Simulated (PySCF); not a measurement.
Gas-phase reaction: B2H6 + 2 F2 → 2 BH2F + 2 HF

Energies from PySCF, thermal terms from the rigid-rotor harmonic-oscillator model, ideal gas at 1 bar. † marks an energy on the PBE0/def2-TZVP geometry and frequencies; other levels use their own. MP2 freezes the core. All species are closed-shell singlets. BH2F: computed as isolated molecules; such fragments, hydroxides, amides, oligomers or adducts are transient or little studied in the gas. MP2 isn't extrapolated to the basis-set limit.

MP2/def2-SVP† gives ΔH°(298 K) = -1235 kJ.

What do BLYP/def2-TZVP†, PBE0/def2-QZVP†, PBE0/def2-TZVP give?

BLYP/def2-TZVP†: -1129 kJ; PBE0/def2-QZVP†: -1170 kJ; PBE0/def2-TZVP: -1152 kJ. For scale, ΔH°(298 K) is -1235 kJ at this level, -1173 kJ at ωB97M-V/def2-TZVP†, and runs from -1351 to -919 kJ over the 20 levels computed.
